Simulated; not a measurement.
This script for an active-space calculation of FMg (charge -1) with the program, Python API holds a mistake.

`fmg_cas.py`
```python
# -*- coding: utf-8 -*-
"""Active-space calculation on FMg(-)."""

import logging
import sys
import warnings

import dft as az

logging.basicConfig(stream=sys.stdout, format="%(name)s: %(message)s")
logger = logging.getLogger("run")
logger.setLevel(logging.INFO)

BASIS_SET = "def2-SVP"
NET_CHARGE = -1
SMEARING = "fermi_dirac"
SMEARING_WIDTH = 0.1

warnings.simplefilter("ignore", az.DeckWarning)

geometry = (
    az.Crystal.molecule()
    .atom("Mg", (0.0, 0.0, 0.0))
    .atom("F", (0.0, 0.0, 2.07))
)

base = geometry.calculation()
base = base.basis(gaussian=BASIS_SET)
base = base.charge(NET_CHARGE)
base = base.occupations(SMEARING, width=SMEARING_WIDTH)
base = base.correlation(active_electrons=6, active_orbitals=7)
for method in [None]:
    r = (base if method is None else base.correlation(method)).run(threads=1, pin="off").report
    space = r["configurations"]
    state = space["states"][0]
    print(method or "casscf", f"total {r['free_energy_ev'] / 27.211386246:.6f} Ha, active-space state {state['energy']['hartree']:.6f} Ha, mean field {r['reference_energy_ev'] / 27.211386246:.6f} Ha")
    print("  determinants", state["n_determinants"], " natural occupations", [round(n, 3) for n in space["natural_occupations"]])
```

Running `python fmg_cas.py` prints:
```text
Traceback (most recent call last):
  File "fmg_cas.py", line 33, in <module>
    r = (base if method is None else base.correlation(method)).run(threads=1, pin="off").report
        ~~~~~~~~~~~~~~~~~~~~~~~~~~~~~~~~~~~~~~~~~~~~~~~~~~~~~~~~~~^^^^^^^^^^^^^^^^^^^^^^
  ...
dft.RefusalError: invalid value for `basis.gaussian`: such a run doesn't read scf.occupations; remove what it names
```
(Library frames cut from the traceback.)

Why does it end like this?

The fault: in this program a Gaussian-basis run takes no smearing. The correction:

```diff
--- before
+++ after
@@ -15,4 +15,2 @@
 NET_CHARGE = -1
-SMEARING = "fermi_dirac"
-SMEARING_WIDTH = 0.1
 
@@ -29,3 +27,2 @@
 base = base.charge(NET_CHARGE)
-base = base.occupations(SMEARING, width=SMEARING_WIDTH)
 base = base.correlation(active_electrons=6, active_orbitals=7)
```

The mended script runs so:

```console
$ python fmg_cas.py
casscf total -299.045255 Ha, active-space state -299.045255 Ha, mean field -298.944342 Ha
  determinants 1225  natural occupations [1.981, 1.98, 1.98, 0.02, 0.019, 0.019, 0.001]
```

Notes:
- Total energies depend on the basis set; only differences at equal settings carry meaning.
- The geometry is a force-field or estimated start, not a minimum of this method, and the basis set is short of its limit. The active space starts as a window about the frontier orbitals and is then optimised, not chosen by chemistry.
- The spin state was assumed, and another may lie lower.
- Anions want diffuse functions, which this basis lacks.
- Timing: 8 s on 1 thread of Arm Neoverse V2 (shared host), peak memory 0.16 GiB.
